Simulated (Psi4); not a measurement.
# HF/STO-3G run of C2H7N (ethanamine)

Aim: the vertical ionisation energy of C2H7N (ethanamine) at HF/STO-3G, from 2 runs. 

The results are computed with Psi4 1.11.

### 1 The structure to begin with

C2H7N has 10 atoms, charge 0, and is taken as a singlet. As SMILES, `CCN`. The coordinates come from a PBE0-D4/def2-TZVP relaxation.

Bond lengths: C1–C2 1.521 Å, C2–N3 1.454 Å, C1–H4 1.094 Å, C1–H5 1.094 Å, C1–H6 1.094 Å, C2–H7 1.095 Å, C2–H8 1.095 Å, N3–H9 1.013 Å, N3–H10 1.013 Å. Some angles: C1–C2–N3 115.8°, C1–C2–H7 109.6°, C1–C2–H8 109.6°, N3–C2–H7 107.7°, N3–C2–H8 107.7°, C2–C1–H4 111.5°, C2–C1–H5 110.9°, C2–C1–H6 110.9°, C2–N3–H9 110.3°, C2–N3–H10 110.3°.

### 2 Energy and gradient at HF/STO-3G

The input, input.in:

```
memory 1600 mb

molecule {
  0 1
  C     -0.786000     0.493000    -0.521100
  C      0.079100    -0.652700    -0.018000
  N      1.196800    -0.274900     0.831400
  H     -1.603400     0.130900    -1.151600
  H     -0.194800     1.198600    -1.112400
  H     -1.227000     1.045500     0.313900
  H      0.480900    -1.211500    -0.869300
  H     -0.539300    -1.362800     0.540400
  H      0.864200     0.221000     1.650200
  H      1.812700     0.361800     0.339500
  symmetry c1
  no_reorient
  no_com
}

set basis STO-3G
set reference rhf
set puream true
set e_convergence 1e-09
set d_convergence 1e-08
set scf_type pk

E, wfn = gradient("hf", return_wfn=True)
print_variables()
```

Launch:

```bash
$ psi4 -i input.in -o input.out -n 1
```

input.out, cut to the lines that bear on the results:

```text
[...]
  Running in c1 symmetry.
[...]
  Nuclear repulsion =   83.057808047011150
[...]
  Multiplicity = 1
[...]
  Nalpha       = 13
  Nbeta        = 13
[...]
   @RHF iter   1:  -132.58737750815891   -2.68994e+00   8.68097e-03 DIIS/ADIIS
[...]
   @RHF iter   9:  -132.61329488314766   -6.82121e-13   4.27410e-09 DIIS
[...]
    Number of basis functions: 22
[...]
  -Total Gradient:
     Atom            X                  Y                   Z
    ------   -----------------  -----------------  -----------------
       1        0.015679460104    -0.023182279122     0.008897373420
       2        0.007891051055     0.027433917667     0.008638820498
       3       -0.017351955997     0.017798417341    -0.010826986093
[... 6 lines of this table left out ...]
      10       -0.008623900786    -0.012719211771     0.009764275121
[...]
```

It took 3 s on 1 thread of AMD EPYC 7R43 (Zen 3), shared host; peak memory 0.18 GiB.

### 3 The doublet cation

The input, c2h7n.xyz:

```xyz
10
C2H7N
C     -0.786000     0.493000    -0.521100
C      0.079100    -0.652700    -0.018000
N      1.196800    -0.274900     0.831400
H     -1.603400     0.130900    -1.151600
H     -0.194800     1.198600    -1.112400
H     -1.227000     1.045500     0.313900
H      0.480900    -1.211500    -0.869300
H     -0.539300    -1.362800     0.540400
H      0.864200     0.221000     1.650200
H      1.812700     0.361800     0.339500
```

The input, run.py:

```python
import psi4

psi4.set_memory('1600 MB')
psi4.set_num_threads(1)
psi4.core.set_output_file('run.log', False)

with open('c2h7n.xyz') as f:
    atoms = ''.join(f.readlines()[2:])
geom = psi4.geometry('1 2\n' + atoms + 'symmetry c1')

psi4.set_options({
    'basis': 'STO-3G',
    'reference': 'uhf',
    'puream': True,
    'e_convergence': 1e-09,
    'd_convergence': 1e-08,
    'scf_type': 'pk',
    'maxiter': 200,
})

E, wfn = psi4.gradient("hf", molecule=geom, return_wfn=True)
psi4.oeprop(wfn, "DIPOLE", "MAYER_INDICES", "MULLIKEN_CHARGES")
print('gradient / Eh bohr^-1')
print(E.np.round(6))
print(f'energy = {wfn.energy():.10f} Eh')
```

Launch:

```bash
$ python run.py
```

run.log, cut to the lines that bear on the results:

```text
[...]
  Running in c1 symmetry.
[...]
  Nuclear repulsion =   83.057808047011150
[...]
  Multiplicity = 2
[...]
  Nalpha       = 13
  Nbeta        = 12
[...]
    Number of basis functions: 22
[...]
   @UHF iter   2:  -132.36461753031114   -5.26846e-02   2.91902e-03 ADIIS/DIIS
[...]
   @UHF iter  14:  -132.37317669753725   -1.08002e-12   8.84306e-09 DIIS
[...]
   @S^2 Expected:                7.500000000E-01
[...]
```

On the terminal:

```text
gradient / Eh bohr^-1
[[ 0.003296 -0.046891 -0.002609]
 [ 0.036524  0.083993  0.035431]
 [ 0.0237   -0.033662  0.013347]
 [-0.00872   0.00829  -0.005432]
 [ 0.002801  0.00414  -0.001458]
 [-0.000885  0.003581  0.003648]
 [-0.004259 -0.002641 -0.000576]
 [-0.001648 -0.002266 -0.004199]
 [ 0.002107 -0.00314  -0.057063]
 [-0.052918 -0.011404  0.018912]]
energy = -132.3731766975 Eh
```

Wall time 2.7 s (1 thread of AMD EPYC 7R43 (Zen 3), shared host); peak memory 0.18 GiB.

### 4 Outcome

At HF/STO-3G:

```
                                          quantity          value
                       singlet C2H7N: total energy  -132.61329 Eh
                      singlet C2H7N: dipole moment         1.49 D
                        singlet C2H7N: HOMO energy       -8.62 eV
                        singlet C2H7N: LUMO energy       16.54 eV
                      singlet C2H7N: HOMO–LUMO gap       25.16 eV
           singlet C2H7N: largest force on an atom     1.534 eV/Å
                      doublet cation: total energy  -132.37318 Eh
doublet cation: HOMO energy (highest over α and β)      -18.76 eV
 doublet cation: LUMO energy (lowest over α and β)       -4.37 eV
                              doublet cation: ⟨S²⟩          0.759
          doublet cation: largest force on an atom     5.050 eV/Å
vertical ionisation energy (to the doublet cation)       6.534 eV
```

Removing an electron at fixed nuclei costs 6.53 eV (630 kJ/mol). The largest force (singlet C2H7N) is 1.53 eV/Å: the shape isn't a stationary point for this species at this level. The negative HOMO energy of the first species, 8.62 eV, lies 2.09 eV above that difference. Mulliken charges (doublet cation) run from -0.18 on C1 to +0.34 on H10; they depend strongly on the basis.
